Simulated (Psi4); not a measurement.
# TPSS/cc-pVDZ-DK (sfX2C, sweep point 1) run of NO+ (nitrosonium)

Aim: the vertical electron affinity of NO+ (nitrosonium) at TPSS/cc-pVDZ-DK (sfX2C, sweep point 1), from 2 runs. 

The results are computed with Psi4 1.11.

## (1) The system as given

NO+ has 2 atoms, charge +1, and is taken as a singlet. As SMILES, `N#[O+]`. Geometry: the measured bond length.

Bond lengths: N1–O2 1.063 Å.

## (2) A single-point energy at TPSS/cc-pVDZ-DK (sfX2C, sweep point 1)

Input file no.py:

```python
import psi4

psi4.set_memory('1600 MB')
psi4.set_num_threads(1)
psi4.core.set_output_file('run.log', False)

molecule = psi4.geometry("""
1 1
N      0.000000     0.000000     0.000000
O      0.000000     0.000000     1.063220
units angstrom
symmetry c1
""")

psi4.set_options(dict(puream=True, scf_type='pk', dft_radial_points=99, dft_spherical_points=590, relativistic='x2c'))

e = psi4.energy("tpss/cc-pVDZ-DK")
print(f'total energy {e:.8f} hartree = {e * 27.211386:.5f} eV')
```

Run with:

```bash
$ python no.py
```

run.log:

```text
[...]
  Running in c1 symmetry.
[...]
  Nuclear repulsion =   27.871864522413048
[...]
  Multiplicity = 1
[...]
  Nalpha       = 7
  Nbeta        = 7
[...]
    Number of basis functions: 28
[...]
    WARNING: The X2C and Dirac Hamiltonians have substatially different eigenvalues!
             This is probably caused by the recontraction of the basis set.
[...]
   @RKS iter   1:  -129.65486329527673    2.29485e-01   3.19047e-03 DIIS/ADIIS
[...]
   @RKS iter   7:  -129.65856419768073   -1.13306e-09   1.17371e-07 DIIS
[...]
    Orbital Energies [Eh]
    ---------------------
    Doubly Occupied:
       1A    -19.543460     2A    -14.753803     3A     -1.704444
       4A     -1.038218     5A     -0.936367     6A     -0.936367
       7A     -0.858616
[...]
  @RKS Final Energy:  -129.65856419768073
   => Energetics <=
    Nuclear Repulsion Energy =             27.8718645224130483
    One-Electron Energy =                -225.2074157509834436
    Two-Electron Energy =                  82.7194116895380489
    DFT Exchange-Correlation Energy =     -15.0424246586483790
    Empirical Dispersion Energy =           0.0000000000000000
    VV10 Nonlocal Energy =                  0.0000000000000000
    Total Energy =                       -129.6585641976807324
[...]
 Multipole Moments:
 ------------------------------------------------------------------------------------
     Multipole            Electronic (a.u.)      Nuclear  (a.u.)        Total (a.u.)
 ------------------------------------------------------------------------------------
 L = 1.  Multiply by 2.5417464519 to convert [e a0] to [Debye]
 Dipole X            :          0.0000000            0.0000000            0.0000000
 Dipole Y            :         -0.0000000            0.0000000           -0.0000000
 Dipole Z            :         -0.1505380            0.0040314           -0.1465066
 Magnitude           :                                                    0.1465066
[...]
```

Standard output:

```text
total energy -129.65856420 hartree = -3528.18924 eV
```

Wall time 4.8 s (1 thread of Intel Xeon Platinum 8375C at 2.90GHz (Ice Lake), shared host); peak memory 0.44 GiB.

## (3) Doublet neutral NO at the same level

Input file run.py:

```python
import psi4

psi4.set_memory(1600000000)
psi4.set_num_threads(1)
psi4.core.set_output_file('psi4.out', False)

molecule = psi4.geometry("""
0 2
N      0.000000     0.000000     0.000000
O      0.000000     0.000000     1.063220
symmetry c1
""")

psi4.set_options({
    'reference': 'uks',
    'puream': True,
    'scf_type': 'pk',
    'dft_radial_points': 99,
    'dft_spherical_points': 590,
    'maxiter': 150,
    'relativistic': 'x2c',
})

e, wfn = psi4.energy('tpss/cc-pVDZ-DK', return_wfn=True)
print('E =', round(e, 9))
for k, v in sorted(psi4.core.scalar_variables().items()):
    print(f'{k:45s} {v:18.10f}')
```

Run with:

```bash
$ python run.py
```

psi4.out:

```text
[...]
  Running in c1 symmetry.
[...]
  Nuclear repulsion =   27.871864522413048
[...]
  Multiplicity = 2
[...]
  Nalpha       = 8
  Nbeta        = 7
[...]
    Number of basis functions: 28
[...]
    WARNING: The X2C and Dirac Hamiltonians have substatially different eigenvalues!
             This is probably caused by the recontraction of the basis set.
[...]
   @UKS iter   1:  -129.94394966222168   -5.96017e-02   1.01709e-02 DIIS/ADIIS
[...]
   @UKS iter   8:  -129.98101515067256   -7.85022e-09   4.26230e-07 DIIS
[...]
   @S^2 Observed:                7.517704699E-01
[...]
    Orbital Energies [Eh]
    ---------------------
    Alpha Occupied:
       1A    -19.030751     2A    -14.220158     3A     -1.229236
       4A     -0.605232     5A     -0.500540     6A     -0.492285
       7A     -0.420586     8A     -0.116532
    Alpha Virtual:
       9A     -0.093412    10A      0.354788    11A      0.632355
      12A      0.642123    13A      0.724362    14A      0.777862
      15A      0.839047    16A      0.882341    17A      0.889955
      18A      1.582330    19A      1.584905    20A      1.688554
      21A      1.697769    22A      1.721174    23A      2.523947
      24A      2.525426    25A      2.582068    26A      3.188091
[...]
  @UKS Final Energy:  -129.98101515067256
   => Energetics <=
    Nuclear Repulsion Energy =             27.8718645224130483
    One-Electron Energy =                -232.1184375177373909
    Two-Electron Energy =                  89.7902499471370277
    DFT Exchange-Correlation Energy =     -15.5246921024852309
    Empirical Dispersion Energy =           0.0000000000000000
    VV10 Nonlocal Energy =                  0.0000000000000000
    Total Energy =                       -129.9810151506725617
[...]
 Multipole Moments:
 ------------------------------------------------------------------------------------
     Multipole            Electronic (a.u.)      Nuclear  (a.u.)        Total (a.u.)
 ------------------------------------------------------------------------------------
 L = 1.  Multiply by 2.5417464519 to convert [e a0] to [Debye]
 Dipole X            :          0.0000000            0.0000000            0.0000000
 Dipole Y            :         -0.0000000            0.0000000           -0.0000000
 Dipole Z            :          0.1345477            0.0040314            0.1385791
 Magnitude           :                                                    0.1385791
[...]
```

Standard output:

```text
E = -129.981015151
CURRENT ENERGY                                   -129.9810151507
CURRENT REFERENCE ENERGY                         -129.9810151507
DD SOLVATION ENERGY                                 0.0000000000
DFT FUNCTIONAL TOTAL ENERGY                      -129.9810151507
DFT TOTAL ENERGY                                 -129.9810151507
DFT VV10 ENERGY                                     0.0000000000
DFT XC ENERGY                                     -15.5246921025
GRID ELECTRONS ALPHA                                8.0000000002
GRID ELECTRONS BETA                                 7.0000000015
GRID ELECTRONS TOTAL                               15.0000000017
NUCLEAR REPULSION ENERGY                           27.8718645224
ONE-ELECTRON ENERGY                              -232.1184375177
PCM POLARIZATION ENERGY                             0.0000000000
PE ENERGY                                           0.0000000000
SCF ITERATION ENERGY                             -129.9810151507
SCF ITERATIONS                                      8.0000000000
SCF TOTAL ENERGY                                 -129.9810151507
TWO-ELECTRON ENERGY                                89.7902499471
XC GRID RADIAL POINTS                              99.0000000000
XC GRID SPHERICAL POINTS                          590.0000000000
XC GRID TOTAL POINTS                           108282.0000000000
```

It took 7.5 s on 1 thread of Intel Xeon Platinum 8375C at 2.90GHz (Ice Lake), shared host; peak memory 0.44 GiB.

## (4) Summary of results

Level: TPSS/cc-pVDZ-DK (sfX2C, sweep point 1).

| quantity | value |
| --- | --- |
| singlet NO+: total energy | -129.65856 Eh |
| singlet NO+: HOMO energy | -23.36 eV |
| singlet NO+: LUMO energy | -14.41 eV |
| singlet NO+: HOMO–LUMO gap | 8.95 eV |
| doublet neutral NO: total energy | -129.98102 Eh |
| doublet neutral NO: dipole moment | 0.35 D |
| doublet neutral NO: HOMO energy (highest over α and β) | -3.17 eV |
| doublet neutral NO: LUMO energy (lowest over α and β) | -2.54 eV |
| doublet neutral NO: ⟨S²⟩ | 0.752 |
| vertical electron affinity (to the doublet neutral) | 8.774 eV |

What this shows: At fixed nuclei the extra electron is bound by 8.77 eV (847 kJ/mol).
